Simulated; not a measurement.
The input, for the program:

```yaml
crystal:
  periodic: [false, false, false]
  atoms:
    - {symbol: Ge, position_ang: [0.000000, 0.000000, 1.554600]}
    - {symbol: N, position_ang: [0.000000, 0.000000, -0.182700]}
    - {symbol: O, position_ang: [0.000000, 0.000000, -1.371900]}
basis:
  gaussian: {orbitals: cc-pVDZ}
magnetization: {spin_polarized: true, initial_magnetization: 1}
correlation: {method: ccsdt_q, electrons: outside_noble_gas}
```

```sh
$ dft run in.yaml --threads 1 --pin off --events-out ev --progress --plain --max-ram 2393MiB
```

Problem. Roughly how long does this take on 1 thread of Intel Xeon Platinum 8259CL, shared host, and how much host memory?

Solution. 97 s wall and 0.58 GiB.

```
1011 factors; integrals over basis functions are off by at most 1.5e-7 eV
mean field evaluation 1: about -59986.5452 eV, gradient 1.7e1 eV
mean field evaluation 2: about -59986.6284 eV, gradient 1.8e1 eV
mean field evaluation 4: about -59988.4545 eV, gradient 2.6e0 eV
mean field evaluation 8: about -59988.7229 eV, gradient 1.3e0 eV
mean field evaluation 16: about -59989.1578 eV, gradient 3.8e-5 eV
mean field evaluation 32: about -59988.9377 eV, gradient 5.1e-2 eV
mean field evaluation 64: about -59988.5957 eV, gradient 9.0e-4 eV
mean field evaluation 96: about -59988.3805 eV, gradient 5.8e0 eV
mean field evaluation 128: about -59987.5226 eV, gradient 9.4e-3 eV
mean field evaluation 160: about -59988.3805 eV, gradient 5.8e0 eV
...
mean field -59989.15782821 eV, -2204.5608880751 hartree, gradient 3.2e-6 eV, S^2 1.421281; 17 other end points of the search recorded, 0 dependent functions left out
determinant -59989.15782821 eV, -2204.5608880751 hartree, with singles and doubles -60000.36879429 eV, -2204.9728834795 hartree
determinant -59988.93784507 eV, -2204.5528038440 hartree, with singles and doubles -60000.37802577 eV, -2204.9732227301 hartree
determinant -59987.52258248 eV, -2204.5007939031 hartree, with singles and doubles -59998.22825881 eV, -2204.8942202516 hartree
determinant -59986.20199723 eV, -2204.4522632903 hartree, with singles and doubles -59997.23517768 eV, -2204.8577251929 hartree
determinant -59986.08560224 eV, -2204.4479858531 hartree, with singles and doubles -59997.23046590 eV, -2204.8575520384 hartree
determinant -59985.99392717 eV, -2204.4446168566 hartree, with singles and doubles -59997.25784696 eV, -2204.8585582737 hartree
determinant -59989.15782821 eV, -2204.5608880751 hartree, with singles and doubles -60000.43406948 eV, -2204.9752822985 hartree
determinant -59988.93784507 eV, -2204.5528038440 hartree, with singles and doubles -60000.43436460 eV, -2204.9752931440 hartree
determinant -59988.59568632 eV, -2204.5402297418 hartree, with singles and doubles -60000.48408937 eV, -2204.9771204956 hartree
16 core orbitals not correlated: weight in the atoms' cores, before any rotation towards them, 0.991 or more for the frozen orbitals, at most 0.007 for the correlated occupied ones
reference -59989.15782821 eV, -2204.5608880751 hartree; 8, 7 occupied and 31, 32 virtual orbitals, 1011 factors
second order -10.26609244 eV of doubles, -0.00000000 eV of singles
...
cycle  21  -11.95565125 eV  change    2.8e-5 eV  update   2.9e-5
cycle  22  -11.95562535 eV  change    2.6e-5 eV  update   1.5e-5
cycle  23  -11.95562946 eV  change   -4.1e-6 eV  update   8.2e-6
cycle  24  -11.95562957 eV  change   -1.1e-7 eV  update   4.7e-6
cycle  25  -11.95563203 eV  change   -2.5e-6 eV  update   2.6e-6
cycle  26  -11.95563464 eV  change   -2.6e-6 eV  update   1.5e-6
cycle  27  -11.95563633 eV  change   -1.7e-6 eV  update   8.4e-7
cycle  28  -11.95563728 eV  change   -9.5e-7 eV  update   5.0e-7
cycle  29  -11.95563850 eV  change   -1.2e-6 eV  update   3.7e-7
cycle  30  -11.95563922 eV  change   -7.3e-7 eV  update   2.1e-7
perturbative correction -0.12611863 eV, -0.0046347742 hartree
Total energy: -60001.23958606 eV, -2205.0048844869 hartree
```

The determinant's ⟨S²⟩ is 1.42 against 0.75 for a pure state. The T1 diagnostic is 0.100.
